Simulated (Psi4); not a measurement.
# C4H2N2 (fumaronitrile) at HF/6-31G(d) (spherical functions)

What is the energy change on altering one bond length of C4H2N2 (fumaronitrile) at HF/6-31G* (spherical functions)? 

The calculation is run with Psi4 1.11.

**1. The structure to begin with**

C4H2N2: 8 atoms, total charge 0, spin state singlet. As SMILES, `N#C/C=C/C#N`. The shape is that of a PBE0-D4/def2-TZVP optimisation.

Bond lengths: N1–C2 1.152 Å, C2–C3 1.418 Å, C3–C4 1.337 Å, C4–C5 1.418 Å, C5–N6 1.152 Å, C3–H7 1.085 Å, C4–H8 1.085 Å. Angles: N1–C2–C3 178.8°, C2–C3–C4 122.0°, C3–C4–C5 121.9°, C4–C5–N6 178.8°, C2–C3–H7 116.9°, C4–C3–H7 121.2°, C3–C4–H8 121.2°, C5–C4–H8 116.9°.

**2. The energy at HF/6-31G(d) (spherical functions)**

Input file run.py:

```python
import psi4

psi4.set_memory(2200000000)
psi4.set_num_threads(1)
psi4.set_output_file('run.log', False)

geom = psi4.geometry("""
0 1
N      1.244320    -2.464580     1.128590
C      0.953880    -1.434180     0.703710
C      0.623540    -0.156980     0.183070
C     -0.623580     0.156950    -0.183090
C     -0.953900     1.434180    -0.703690
N     -1.244220     2.464600    -1.128590
H      1.432450     0.559890     0.094000
H     -1.432500    -0.559890    -0.093990
symmetry c1
""")

psi4.set_options({
    'puream': True,
    'e_convergence': 1e-09,
    'd_convergence': 1e-08,
    'scf_type': 'pk',
})

result, w = psi4.energy('scf/6-31G*', return_wfn=True)
psi4.oeprop(w, 'DIPOLE', 'WIBERG_LOWDIN_INDICES', 'MAYER_INDICES')
print(f'scf/6-31G* energy: {result:.10f} Eh')
```

Launch:

```console
python run.py
```

run.log:

```text
[...]
  Running in c1 symmetry.
[...]
  Nuclear repulsion =  163.069810007038711
[...]
  Multiplicity = 1
[...]
  Nalpha       = 20
  Nbeta        = 20
[...]
    Number of basis functions: 88
[...]
   @RHF iter   1:  -261.34459874574463   -1.37774e+00   5.83722e-03 DIIS/ADIIS
[...]
   @RHF iter  13:  -261.49228274979504   -1.76215e-12   2.16649e-09 DIIS
[...]
    Orbital Energies [Eh]
    ---------------------
    Doubly Occupied:
       1A    -15.614827     2A    -15.614824     3A    -11.337259
       4A    -11.335652     5A    -11.309722     6A    -11.309715
       7A     -1.258125     8A     -1.251321     9A     -1.151384
      10A     -0.966516    11A     -0.778259    12A     -0.755910
      13A     -0.648490    14A     -0.588615    15A     -0.579035
      16A     -0.567001    17A     -0.517608    18A     -0.500359
      19A     -0.492950    20A     -0.410232
[...]
  @RHF Final Energy:  -261.49228274979504
   => Energetics <=
    Nuclear Repulsion Energy =            163.0698100070387113
    One-Electron Energy =                -675.1485767013159602
    Two-Electron Energy =                 250.5864839444821541
    Total Energy =                       -261.4922827497950379
[...]
 Multipole Moments:
 ------------------------------------------------------------------------------------
     Multipole            Electronic (a.u.)      Nuclear  (a.u.)        Total (a.u.)
 ------------------------------------------------------------------------------------
 L = 1.  Multiply by 2.5417464519 to convert [e a0] to [Debye]
 Dipole X            :         -0.0000204           -0.0000623           -0.0000827
 Dipole Y            :         -0.0000224            0.0000019           -0.0000205
 Dipole Z            :          0.0000063            0.0000091            0.0000154
 Magnitude           :                                                    0.0000866
[...]
```

Standard output:

```text
scf/6-31G* energy: -261.4922827498 Eh
```

It took 5.7 s on 1 thread of Intel Xeon Platinum 8259CL at 2.50GHz (Skylake/Cascade Lake), shared host; peak memory 0.3 GiB.

**3. The distorted shape: energy and gradient at HF/6-31G(d) (spherical functions)**

Input file run_ase.py:

```python
import numpy as np
from ase.calculators.psi4 import Psi4
from ase import Atoms

atoms = Atoms(['N', 'C', 'C', 'C', 'C', 'N', 'H', 'H'], positions=[
    [1.287857, -2.619104, 1.192309],
    [0.997417, -1.588704, 0.767429],
    [0.667077, -0.311504, 0.246789],
    [-0.580043, 0.002426, -0.119371],
    [-0.910363, 1.279656, -0.639971],
    [-1.244220, 2.464600, -1.128590],
    [1.475987, 0.405366, 0.157719],
    [-1.388963, -0.714414, -0.030271],
])
calc = Psi4(atoms=atoms, method='hf', basis='6-31G*', memory='2200MB', num_threads=1, charge=0, multiplicity=1, label='psi4-calc', reference='rhf')
calc.psi4.set_options({'puream': True, 'e_convergence': 1e-09, 'd_convergence': 1e-08, 'scf_type': 'pk'})
atoms.calc = calc

forces = atoms.get_forces()
print(f'energy: {atoms.get_potential_energy():.6f} eV')
print('forces / eV A^-1')
print(np.round(forces, 5))
```

Launch:

```console
python run_ase.py
```

psi4-calc.dat:

```text
[...]
  Running in c1 symmetry.
[...]
  Nuclear repulsion =  159.347393143963586
[...]
  Multiplicity = 1
[...]
  Nalpha       = 20
  Nbeta        = 20
[...]
    Number of basis functions: 88
[...]
   @RHF iter   1:  -261.26468647921297   -1.62057e+00   6.03130e-03 ADIIS/DIIS
[...]
   @RHF iter  17:  -261.42509455798654   -2.78533e-12   4.98366e-09 DIIS
[...]
    Orbital Energies [Eh]
    ---------------------
    Doubly Occupied:
       1A    -15.661077     2A    -15.618568     3A    -11.356695
       4A    -11.342468     5A    -11.340453     6A    -11.312909
       7A     -1.258486     8A     -1.191727     9A     -1.138241
      10A     -0.973013    11A     -0.784061    12A     -0.765191
      13A     -0.653689    14A     -0.591051    15A     -0.577434
      16A     -0.562502    17A     -0.499986    18A     -0.495392
      19A     -0.449059    20A     -0.395486
[...]
  @RHF Final Energy:  -261.42509455798654
   => Energetics <=
    Nuclear Repulsion Energy =            159.3473931439635862
    One-Electron Energy =                -667.6099986337203518
    Two-Electron Energy =                 246.8375109317702254
    Total Energy =                       -261.4250945579865402
[...]
 Multipole Moments:
 ------------------------------------------------------------------------------------
     Multipole            Electronic (a.u.)      Nuclear  (a.u.)        Total (a.u.)
 ------------------------------------------------------------------------------------
 L = 1.  Multiply by 2.5417464519 to convert [e a0] to [Debye]
 Dipole X            :          0.0447813            0.0146693            0.0594507
 Dipole Y            :         -0.0611922           -0.0522843           -0.1134765
 Dipole Z            :          0.0308578            0.0215697            0.0524275
 Magnitude           :                                                    0.1384195
[...]
  -Total Gradient:
     Atom            X                  Y                   Z
    ------   -----------------  -----------------  -----------------
       1        0.011368186662    -0.039615690348     0.016374584290
       2       -0.014537689000     0.052868052939    -0.021721501565
       3        0.007713989600    -0.023285903432     0.009834779059
       4       -0.007323856248     0.018574601539    -0.008091471597
       5        0.081005973628    -0.288887298418     0.119048374996
       6       -0.079094448480     0.280391950505    -0.115641509512
       7        0.005789264695     0.005548465898    -0.000784703056
       8       -0.004921420857    -0.005594178682     0.000981447385
[...]
```

The script printed:

```text
energy: -7113.739164 eV
forces / eV A^-1
[[ -0.58458   2.03712  -0.84201]
 [  0.74756  -2.71858   1.11696]
 [ -0.39667   1.19741  -0.50572]
 [  0.37661  -0.95514   0.41608]
 [ -4.16549  14.85518  -6.12171]
 [  4.0672  -14.41833   5.94653]
 [ -0.2977   -0.28531   0.04035]
 [  0.25307   0.28766  -0.05047]]
```

Wall time 11 s (1 thread of Intel Xeon Platinum 8259CL at 2.50GHz (Skylake/Cascade Lake), shared host); peak memory 0.31 GiB.

**4. Outcome**

At HF/6-31G* (spherical functions):

| quantity | value |
| --- | --- |
| first shape: total energy | -261.49228 Eh |
| first shape: dipole moment | 0.00 D |
| first shape: HOMO energy | -11.16 eV |
| first shape: LUMO energy | 0.83 eV |
| first shape: HOMO–LUMO gap | 11.99 eV |
| distorted shape: total energy | -261.42509 Eh |
| distorted shape: dipole moment | 0.35 D |
| distorted shape: HOMO energy | -10.76 eV |
| distorted shape: LUMO energy | 0.33 eV |
| distorted shape: HOMO–LUMO gap | 11.09 eV |
| distorted shape: largest force on an atom | 16.598 eV/Å |
| energy change with the C5–N6 bond stretched from 1.152 to 1.325 Å | 1.828 eV |

In words: With the C5–N6 bond stretched from 1.152 to 1.325 Å the energy rises by 1.83 eV (42 kcal/mol). The first shape isn't relaxed at this level, so the change isn't measured from a minimum.
